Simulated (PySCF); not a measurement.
# One shape, several levels: C2H5 (SMILES [CH2]C)

Aim: a comparison of 6 runs (UM06-2X/STO-6G, UPBE/STO-6G, UPBE0/STO-6G, ROCCSD(T)/STO-6G, UCCSD(T)/STO-6G, FCI/STO-6G) of C2H5. Input form: a Python script.

Program for the calculation: PySCF 2.14.0.

2 further runs of the same task are left out: 2 set aside as unsound or not needed.

## Step 1: The structure to begin with

C2H5 has 7 atoms, charge 0, and is taken as a doublet. SMILES: `[CH2]C`. The C2–H5 distance was set to 1.308 Å, away from the relaxed value.

Bond lengths: C1–C2 1.471 Å, C1–H3 1.072 Å, C1–H4 1.072 Å, C2–H6 1.099 Å, C2–H7 1.090 Å. Angles: C1–C2–H6 111.3°, C1–C2–H7 111.2°, C2–C1–H3 120.6°, C2–C1–H4 120.5°, H6–C2–H7 106.7°, H3–C1–H4 118.5°. A long bond or contact: C2–H5 1.308 Å.

## Step 2: A single-point energy at UM06-2X/STO-6G (run 1)

The input, job.py:

```python
from pyscf import gto, dft

system = gto.M(
    atom='''
C     -0.608103    -1.663133     0.331089
C     -0.192419     1.060718    -0.032305
H     -2.486150    -2.422425     0.370056
H      0.938827    -2.888507     0.788517
H      2.031796     1.503579    -1.014859
H     -0.261035     2.083060     1.775218
H     -1.647357     1.883826    -1.235059
''',
    spin=1,
    basis='sto-6g',
    charge=0,
    max_memory=1860,
    verbose=3,
    unit='bohr',
)

mf = dft.UKS(system)
mf.xc = 'm06-2x'
mf.grids.level = 5
mf.conv_tol = 1e-10
mf.kernel()
if not mf.converged:
    mf = mf.newton().run(mf.mo_coeff, mf.mo_occ)

e_final = mf.e_tot
print('E(%s) = %.9f' % ('M06-2X', e_final))
```

On the command line:

```bash
OMP_NUM_THREADS=1 python job.py
```

Log:

```text
WARN: HOMO -0.0746612203291351 >= LUMO -0.0746612203291364

converged SCF energy = -78.8882084586644  <S^2> = 0.75575455  2S+1 = 2.0057463
E(M06-2X) = -78.888208459
```

It took 9 s on 1 thread of Intel Xeon Platinum 8375C at 2.90GHz (Ice Lake), shared host; peak memory 0.21 GiB.

## Step 3: A single-point energy at UPBE/STO-6G (run 2)

The input, job.py:

```python
from pyscf import gto, dft

mol = gto.M(
    atom='''
C     -0.321794    -0.880092     0.175205
C     -0.101824     0.561308    -0.017095
H     -1.315614    -1.281892     0.195825
H      0.496806    -1.528532     0.417265
H      1.075180     0.795660    -0.537040
H     -0.138134     1.102308     0.939405
H     -0.871744     0.996878    -0.653565
''',
    charge=0,
    verbose=3,
    spin=1,
    max_memory=1860,
    basis='sto-6g',
)

mf = dft.UKS(mol)
mf.xc = 'pbe'
mf.conv_tol = 1e-10
mf.grids.level = 5
mf.kernel()
if not mf.converged:
    mf = mf.newton().run(mf.mo_coeff, mf.mo_occ)

energy = mf.e_tot
print('E = %.10f Eh' % energy)
```

On the command line:

```bash
OMP_NUM_THREADS=1 python job.py
```

Log:

```text
converged SCF energy = -78.8187480162644  <S^2> = 0.75359039  2S+1 = 2.0035872
E = -78.8187480163 Eh
```

Run time: 6 s. Hardware: 1 thread of Intel Xeon Platinum 8375C at 2.90GHz (Ice Lake), shared host; peak memory 0.19 GiB.

Runs 3 to 5 aren't shown in full; the table further down has their settings and results.

## Step 4: A single-point energy at FCI/STO-6G (run 6)

The input, job.py:

```python
from pyscf import gto, mcscf

mol = gto.Mole()
mol.atom = '''
C       -0.321794      -0.880092       0.175205
C       -0.101824       0.561308      -0.017095
H       -1.315614      -1.281892       0.195825
H        0.496806      -1.528532       0.417265
H        1.075180       0.795660      -0.537040
H       -0.138134       1.102308       0.939405
H       -0.871744       0.996878      -0.653565
'''
mol.spin = 1
mol.basis = 'sto-6g'
mol.verbose = 4
mol.max_memory = 1860
mol.build()

mf = mol.ROHF()
mf.conv_tol = 1e-10
mf.kernel()
if not mf.converged:
    mf = mf.newton().run(mf.mo_coeff, mf.mo_occ)

cas = mcscf.CASCI(mf, mf.mo_coeff.shape[-1] - 2, (mol.nelec[0] - 2, mol.nelec[1] - 2))  # full CI above the frozen core
cas.fix_spin_(ss=0.75)
cas.kernel()
energy = cas.e_tot
print('E = %.10f Eh' % energy)
```

On the command line:

```bash
OMP_NUM_THREADS=1 python job.py
```

Log:

```text
PySCF version 2.14.0

[... 59 lines left out ...]
converged SCF energy = -78.3840428707454
[... 1 line left out ...]
******** <class 'pyscf.mcscf.casci.CASCI'> ********
CAS (7e+6e, 13o), ncore = 2, nvir = 0
natorb = False
canonicalization = True
sorting_mo_energy = False
******** <class 'pyscf.fci.addons.SpinPenaltyFCISolver'> ********
max. cycles = 200
conv_tol = 1e-08
davidson only = True
linear dependence = 1e-12
level shift = 0.001
max iter space = 12
nroots = 1
pspace_size = 400
spin = None
Density matrix diagonal elements [1.98273147 1.97753076 1.97512576 1.97143321 1.97248506 1.95782796
 1.00054689 0.04533833 0.02691614 0.02571437 0.02335162 0.02090586
 0.02009256]
CASCI converged
CASCI E = -78.5245512888654  E(CI) = -36.1368002976922  S^2 = 0.7500000
E = -78.5245512889 Eh
```

It took 39 s on 1 thread of Intel Xeon Platinum 8375C at 2.90GHz (Ice Lake), shared host; peak memory 0.71 GiB.

## Step 5: Overview of the runs

```
run             level  integration grid  frozen core orbitals  energy (Eh)  dipole moment (D) of the reference  HOMO energy (eV)  LUMO energy (eV)  wall time
  1    UM06-2X/STO-6G                 5                     –   -78.888208                                0.15             -5.35              3.72        9 s
  2       UPBE/STO-6G                 5                     –   -78.818748                                0.19             -2.41              0.76        6 s
  3      UPBE0/STO-6G                 5                     –   -78.842669                                0.17             -4.15              2.39      6.6 s
  4  ROCCSD(T)/STO-6G                 –                     2   -78.524258                                0.12                 –                 –     0.99 s
  5   UCCSD(T)/STO-6G                 –                     2   -78.524244                                0.12             -8.66              8.73        1 s
  6        FCI/STO-6G                 –                     2   -78.524551                                0.12                 –                 –       39 s
```

## Step 6: Outcome

| quantity | value |
| --- | --- |
| run 6: total energy | -78.52455 Eh |
| run 6: dipole moment (Hartree–Fock density) | 0.12 D |
| run 6: correlation energy (2 core orbitals frozen) | -140.5 mEh |

In words: Against full CI in this basis: ROCCSD(T) +0.3 mEh; UCCSD(T) +0.3 mEh. Over runs 1, 2, 3 the dipole moment (its size) runs from 0.15 D (UM06-2X/STO-6G) to 0.19 D (UPBE/STO-6G). Totals of different functionals can't be ranked against each other. In runs 1, 2, 3, 4, 5, 6 the basis is minimal, so the values are rough. All runs together took 63 s, the longest 39 s.
